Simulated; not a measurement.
# C3H10O3+ (doublet): energies up the ladder, part 2 of 2

The task, for C3H10O3+ (doublet): energies up the ladder. Charge +1. Spin multiplicity 2.

Gaussian bases. The steps go on from the part before.

## Step 6: Single point, PBE-D4/def2-TZVPP

File input.yaml:

```yaml
crystal:
  periodic: [false, false, false]
  atoms:
    - { symbol: O, position_ang: [0.14731481, 1.79166099, 1.60468403] }
    - { symbol: O, position_ang: [0.16413664, -1.37498535, 0.6967138] }
    - { symbol: C, position_ang: [0.70641486, -1.56661573, -0.58922753] }
    - { symbol: C, position_ang: [0.82132613, -0.20198014, -1.24057989] }
    - { symbol: C, position_ang: [-0.59636437, 0.38565901, -1.27235302] }
    - { symbol: O, position_ang: [-1.17813933, 0.33874743, -0.0135514] }
    - { symbol: H, position_ang: [0.54660167, 1.39361253, 2.38494539] }
    - { symbol: H, position_ang: [-0.16836758, 2.66311724, 1.86573878] }
    - { symbol: H, position_ang: [-0.54515529, -2.00725306, 0.87636812] }
    - { symbol: H, position_ang: [1.71844077, -1.97913931, -0.46693708] }
    - { symbol: H, position_ang: [0.10377173, -2.26013286, -1.17919562] }
    - { symbol: H, position_ang: [1.48159611, 0.44032715, -0.65416388] }
    - { symbol: H, position_ang: [1.22050737, -0.27584382, -2.25354965] }
    - { symbol: H, position_ang: [-1.25039033, -0.14394552, -1.96492208] }
    - { symbol: H, position_ang: [-0.5041314, 1.44119545, -1.57974423] }
    - { symbol: H, position_ang: [-0.6596418, 0.91046597, 0.65924424] }
magnetization:
  spin_polarized: true
  initial_magnetization: 1
total_charge: 1
basis:
  gaussian: { orbitals: def2-TZVPP }
hamiltonian:
  xc: pbe
  dispersion: d4
```

Started as:

```bash
$ dft run input.yaml --threads 4 --pin off --max-ram 10240MiB --backend cpu --events-out ev --progress --plain --runs-dir out
```

Standard output:

```text
Warning: RAYON_NUM_THREADS=4 ignored (pool sized by the plan → 4); use --threads N
Engine: dft, aarch64-unknown-linux-gnu
Functional definition: PBE
  parameter kappa = 0.804
  parameter beta = 0.06672455060314922
  exchange = pbe_x(kappa = kappa, mu = beta*pi^2/3)
  correlation = pbe_c(beta = beta)
1583 factors; their error is unknown
mean field evaluation 1: about -9374.6111 eV, gradient 8.3e1 eV
mean field evaluation 2: about -9318.1554 eV, gradient 1.4e2 eV
mean field evaluation 4: about -9396.6917 eV, gradient 2.8e1 eV
mean field evaluation 8: about -9400.1084 eV, gradient 4.5e-1 eV
mean field evaluation 16: about -9400.0710 eV, gradient 1.1e-3 eV
mean field -9400.07097929 eV, -345.4462368918 hartree, gradient 2.1e-5 eV, S^2 0.752175; 1 other end points of the search recorded, 0 dependent functions left out
reference -9400.07101989 eV, -345.4462383840 hartree; 26, 25 occupied and 300, 301 virtual orbitals, 1583 factors
Total energy: -9400.31636526 eV, -345.4552546600 hartree
```

Wall time 6.8 s (4 threads of Arm Neoverse V2, shared host); peak memory 0.56 GiB.

## Step 7: Single point, r2SCAN-D4/def2-TZVPP

Changes to input.yaml since step 6:

```diff
@@ -26,3 +26,3 @@
 hamiltonian:
-  xc: pbe
+  xc: r2scan
   dispersion: d4
```

Started as:

```bash
$ dft run input.yaml --threads 4 --pin off --max-ram 10240MiB --backend cpu --events-out ev --progress --plain --runs-dir out
```

Standard output:

```text
Warning: RAYON_NUM_THREADS=4 ignored (pool sized by the plan → 4); use --threads N
[... 1 set-up line as earlier in the session ...]
Functional definition: r2SCAN
  parameter k0 = 0.174
  parameter k1 = 0.065
  parameter a1 = 4.9479
  exchange = r2scan_x(k0 = k0, k1 = k1, a1 = a1)
  correlation = r2scan_c
1583 factors; their error is unknown
mean field evaluation 1: about -9384.5276 eV, gradient 7.6e1 eV
mean field evaluation 2: about -9357.7445 eV, gradient 1.1e2 eV
mean field evaluation 4: about -9404.5778 eV, gradient 1.8e1 eV
mean field evaluation 8: about -9405.9687 eV, gradient 2.9e-1 eV
mean field evaluation 16: about -9405.9327 eV, gradient 1.0e-2 eV
mean field -9405.93270053 eV, -345.6616511745 hartree, gradient 6.2e-5 eV, S^2 0.755018; 0 other end points of the search recorded, 0 dependent functions left out
reference -9405.93271471 eV, -345.6616516953 hartree; 26, 25 occupied and 300, 301 virtual orbitals, 1583 factors
Total energy: -9405.99899864 eV, -345.6640875847 hartree
```

Wall time 11 s (4 threads of Arm Neoverse V2, shared host); peak memory 0.64 GiB.

## Step 8: Single point, B3LYP-D4/def2-TZVPP

Changes to input.yaml since step 7:

```diff
@@ -26,3 +26,3 @@
 hamiltonian:
-  xc: r2scan
+  xc: { name: B3LYP }
   dispersion: d4
```

Started as:

```bash
$ dft run input.yaml --threads 4 --pin off --max-ram 10240MiB --backend cpu --events-out ev --progress --plain --runs-dir out
```

Standard output:

```text
Warning: RAYON_NUM_THREADS=4 ignored (pool sized by the plan → 4); use --threads N
[... 1 set-up line as earlier in the session ...]
Functional definition: B3LYP
  parameter a0 = 0.2
  parameter ax = 0.72
  parameter ac = 0.81
  exchange = (1 - a0 - ax)*slater_x + ax*b88_x + a0*exact_x
  correlation = (1 - ac)*vwn_rpa_c + ac*lyp_c
1583 factors; their error is unknown
mean field evaluation 1: about -9390.4346 eV, gradient 7.5e1 eV
mean field evaluation 2: about -9367.3953 eV, gradient 1.1e2 eV
mean field evaluation 4: about -9410.6077 eV, gradient 1.1e1 eV
mean field evaluation 8: about -9411.0445 eV, gradient 3.4e-1 eV
mean field evaluation 16: about -9411.0319 eV, gradient 8.2e-4 eV
mean field -9411.03185666 eV, -345.8490417058 hartree, gradient 2.2e-5 eV, S^2 0.755132; 0 other end points of the search recorded, 0 dependent functions left out
reference -9411.03211977 eV, -345.8490513750 hartree; 26, 25 occupied and 300, 301 virtual orbitals, 1583 factors
Total energy: -9411.41805934 eV, -345.8632343923 hartree
```

It took 10 s on 4 threads of Arm Neoverse V2, shared host; peak memory 1.2 GiB.

## Step 9: Single point, wB97M-V/def2-TZVPP

Changes to input.yaml since step 8:

```diff
@@ -26,3 +26,2 @@
 hamiltonian:
-  xc: { name: B3LYP }
-  dispersion: d4
+  xc: { name: wB97M-V }
```

Started as:

```bash
$ dft run input.yaml --threads 4 --pin off --max-ram 10240MiB --backend cpu --events-out ev --progress --plain --runs-dir out
```

Standard output, cut to the lines that bear on the results:

```text
Warning: RAYON_NUM_THREADS=4 ignored (pool sized by the plan → 4); use --threads N
[...]
Functional definition: wB97M-V
[...]
  gx(w, u) = 1 - cx + cx01*u + cx10*w
  gss(w, u) = css00 + css04*u^4 + css10*w + css20*w^2 + css43*w^4*u^3
  gos(w, u) = cos00 + cos10*w + (cos20 + cos21*u)*w^2 + (cos60 + cos61*u)*w^6
[...]
      + integral(e_c_pw_mod_opposite_spin*gos(b97_w_opposite, b97_u_opposite)) + vv10(b, c)
1583 factors; their error is unknown
407 factors; integrals over basis functions are off by at most 9.0e-6 eV
[...]
mean field -9406.68417429 eV, -345.6892673254 hartree, gradient 3.2e-5 eV, S^2 0.755746; 0 other end points of the search recorded, 0 dependent functions left out
reference -9406.68422454 eV, -345.6892691724 hartree; 26, 25 occupied and 300, 301 virtual orbitals, 1583 factors
Total energy: -9406.68422454 eV, -345.6892691724 hartree
```

Run time: 29 s. Hardware: 4 threads of Arm Neoverse V2, shared host; peak memory 1.7 GiB.

## Step 10: Single point, B2PLYP/def2-TZVPP

Changes to input.yaml since step 9:

```diff
@@ -26,2 +26,2 @@
 hamiltonian:
-  xc: { name: wB97M-V }
+  xc: { name: B2PLYP }
```

Started as:

```bash
$ dft run input.yaml --threads 4 --pin off --max-ram 10240MiB --backend cpu --events-out ev --progress --plain --runs-dir out
```

Standard output, cut to the lines that bear on the results:

```text
Warning: RAYON_NUM_THREADS=4 ignored (pool sized by the plan → 4); use --threads N
[...]
Functional definition: B2PLYP
[...]
1965 factors; integrals over basis functions are off by at most 1.1e-3 eV
[...]
mean field -9392.38563291 eV, -345.1638056218 hartree, gradient 2.5e-6 eV, S^2 0.762443; 0 other end points of the search recorded, 0 dependent functions left out
6 core orbitals not correlated: weight in the atoms' cores, before any rotation towards them, 1.000 or more for the frozen orbitals, at most 0.000 for the correlated occupied ones
reference -9392.38579916 eV, -345.1638117313 hartree; 20, 19 occupied and 300, 301 virtual orbitals, 1965 factors
second order -41.06946059 eV of doubles, -0.00000000 eV of singles
Total energy: -9403.47455352 eV, -345.5713159378 hartree
```

Wall time 19 s (4 threads of Arm Neoverse V2, shared host); peak memory 1.3 GiB.

## Step 11: Single point, PBE0-D4/def2-TZVPP

Changes to input.yaml since step 10:

```diff
@@ -26,2 +26,3 @@
 hamiltonian:
-  xc: { name: B2PLYP }
+  xc: pbe0
+  dispersion: d4
```

Started as:

```bash
$ dft run input.yaml --threads 4 --pin off --max-ram 10240MiB --backend cpu --events-out ev --progress --plain --runs-dir out
```

Standard output:

```text
Warning: RAYON_NUM_THREADS=4 ignored (pool sized by the plan → 4); use --threads N
[... 2 set-up lines as earlier in the session ...]
  parameter a = 0.25
[... 2 set-up lines as earlier in the session ...]
  exchange = (1 - a)*pbe_x(kappa = kappa, mu = beta*pi^2/3) + a*exact_x
[... 1 set-up line as earlier in the session ...]
1583 factors; their error is unknown
mean field evaluation 1: about -9382.8559 eV, gradient 6.9e1 eV
mean field evaluation 2: about -9369.8323 eV, gradient 9.1e1 eV
mean field evaluation 4: about -9400.0264 eV, gradient 7.9e0 eV
mean field evaluation 8: about -9400.2601 eV, gradient 3.2e-1 eV
mean field evaluation 16: about -9400.2576 eV, gradient 1.1e-3 eV
mean field -9400.25758241 eV, -345.4530944301 hartree, gradient 7.1e-5 eV, S^2 0.756096; 0 other end points of the search recorded, 0 dependent functions left out
reference -9400.25761241 eV, -345.4530955327 hartree; 26, 25 occupied and 300, 301 virtual orbitals, 1583 factors
Total energy: -9400.46421000 eV, -345.4606878542 hartree
```

Wall time 9.9 s (4 threads of Arm Neoverse V2, shared host); peak memory 1.2 GiB.

## Step 12: Single point, LDA/def2-TZVPP

Changes to input.yaml since step 11:

```diff
@@ -26,3 +26,2 @@
 hamiltonian:
-  xc: pbe0
-  dispersion: d4
+  xc: lda
```

Started as:

```bash
$ dft run input.yaml --threads 4 --pin off --max-ram 10240MiB --backend cpu --events-out ev --progress --plain --runs-dir out
```

Standard output:

```text
Warning: RAYON_NUM_THREADS=4 ignored (pool sized by the plan → 4); use --threads N
[... 1 set-up line as earlier in the session ...]
Functional definition: SPW92
  exchange = slater_x
  correlation = pw_c
1583 factors; their error is unknown
mean field evaluation 1: about -9309.3838 eV, gradient 8.5e1 eV
mean field evaluation 2: about -9249.0234 eV, gradient 1.5e2 eV
mean field evaluation 4: about -9332.6828 eV, gradient 2.9e1 eV
mean field evaluation 8: about -9336.3296 eV, gradient 4.7e-1 eV
mean field evaluation 16: about -9336.2942 eV, gradient 9.3e-4 eV
mean field -9336.29416502 eV, -343.1024821969 hartree, gradient 5.9e-5 eV, S^2 0.751605; 1 other end points of the search recorded, 0 dependent functions left out
reference -9336.29420257 eV, -343.1024835771 hartree; 26, 25 occupied and 300, 301 virtual orbitals, 1583 factors
Total energy: -9336.29420257 eV, -343.1024835771 hartree
```

It took 3.7 s on 4 threads of Arm Neoverse V2, shared host; peak memory 0.55 GiB.

## Step 13: Single point, PBE0-D4/def2-SVP

Changes to input.yaml since step 12:

```diff
@@ -24,4 +24,5 @@
 basis:
-  gaussian: { orbitals: def2-TZVPP }
+  gaussian: { orbitals: def2-SVP }
 hamiltonian:
-  xc: lda
+  xc: pbe0
+  dispersion: d4
```

Started as:

```bash
$ dft run input.yaml --threads 4 --pin off --max-ram 10240MiB --backend cpu --events-out ev --progress --plain --runs-dir out
```

Standard output, cut to the lines that bear on the results:

```text
Warning: RAYON_NUM_THREADS=4 ignored (pool sized by the plan → 4); use --threads N
[... 7 set-up lines as earlier in the session ...]
1483 factors; their error is unknown
mean field evaluation 1: about -9375.4997 eV, gradient 5.9e1 eV
mean field evaluation 2: about -9369.3028 eV, gradient 7.3e1 eV
mean field evaluation 4: about -9389.1303 eV, gradient 5.8e0 eV
mean field evaluation 8: about -9389.2589 eV, gradient 3.8e-1 eV
mean field evaluation 16: about -9389.2556 eV, gradient 2.3e-3 eV
mean field -9389.25557227 eV, -345.0487780149 hartree, gradient 4.8e-5 eV, S^2 0.755051; 0 other end points of the search recorded, 0 dependent functions left out
reference -9389.25560237 eV, -345.0487791210 hartree; 26, 25 occupied and 108, 109 virtual orbitals, 1483 factors
Total energy: -9389.46219996 eV, -345.0563714425 hartree
```

Run time: 3.4 s. Hardware: 4 threads of Arm Neoverse V2, shared host; peak memory 0.47 GiB.

## Step 14: Single point, PBE-D4/def2-SVP

Changes to input.yaml since step 13:

```diff
@@ -26,3 +26,3 @@
 hamiltonian:
-  xc: pbe0
+  xc: pbe
   dispersion: d4
```

Started as:

```bash
$ dft run input.yaml --threads 4 --pin off --max-ram 10240MiB --backend cpu --events-out ev --progress --plain --runs-dir out
```

Standard output, cut to the lines that bear on the results:

```text
Warning: RAYON_NUM_THREADS=4 ignored (pool sized by the plan → 4); use --threads N
[... 6 set-up lines as earlier in the session ...]
1483 factors; their error is unknown
mean field evaluation 1: about -9368.7766 eV, gradient 7.0e1 eV
mean field evaluation 2: about -9337.9479 eV, gradient 1.1e2 eV
mean field evaluation 4: about -9387.1713 eV, gradient 2.0e1 eV
mean field evaluation 8: about -9388.9891 eV, gradient 2.0e-1 eV
mean field evaluation 16: about -9388.9239 eV, gradient 1.8e-3 eV
mean field -9388.92386045 eV, -345.0365878305 hartree, gradient 1.7e-5 eV, S^2 0.751828; 1 other end points of the search recorded, 0 dependent functions left out
reference -9388.92390034 eV, -345.0365892964 hartree; 26, 25 occupied and 108, 109 virtual orbitals, 1483 factors
Total energy: -9389.16924571 eV, -345.0456055725 hartree
```

Run time: 2.8 s. Hardware: 4 threads of Arm Neoverse V2, shared host; peak memory 0.21 GiB.

## Step 15: The levels compared

```tsv
level	O2–C3 (Å)	C3–C4 (Å)	C4–C5 (Å)	rotational constants (MHz)	highest frequency (cm⁻¹)	CPU time
PBE0-D4/def2-TZVP	1.4087	1.5165	1.5350	4047.6, 2263.8, 1910.6	-	5.4 min
PBE0-D4/def2-SVP	1.4054	1.5194	1.5343	3935.2, 2412.6, 2021.9	3925	2.3 min
```

Constants are for the commonest isotopes at the equilibrium geometry; times are CPU times of the relaxations.

## Step 16: Total energies

```tsv
level	energy (eV)	CPU time
PBE-D4/def2-TZVPP	-9400.3164	25 s
r2SCAN-D4/def2-TZVPP	-9405.9990	43 s
B3LYP-D4/def2-TZVPP	-9411.4181	40 s
wB97M-V/def2-TZVPP	-9406.6842	1.9 min
B2PLYP/def2-TZVPP	-9403.4746	75 s
PBE0-D4/def2-TZVPP	-9400.4642	38 s
LDA/def2-TZVPP	-9336.2942	13 s
PBE0-D4/def2-SVP	-9389.4622	13 s
PBE-D4/def2-SVP	-9389.1692	10 s
```

## Step 17: Results

The summary covers parts 1 to 2.

```
                       quantity            value
      O2–C3 at PBE0-D4/def2-SVP          1.405 Å
      C3–C4 at PBE0-D4/def2-SVP          1.519 Å
      C4–C5 at PBE0-D4/def2-SVP          1.534 Å
frequencies at PBE0-D4/def2-SVP  63 to 3925 cm⁻¹
      energy at PBE-D4/def2-SVP     -9389.169 eV
```

**Reading.** The O2–C3 distance spreads over 0.003 Å, from PBE0-D4/def2-SVP (shortest) to PBE0-D4/def2-TZVP. No mode is imaginary, so the geometry is a minimum. These totals serve in differences with atoms or fragments at the same level; alone they don't rank the methods.
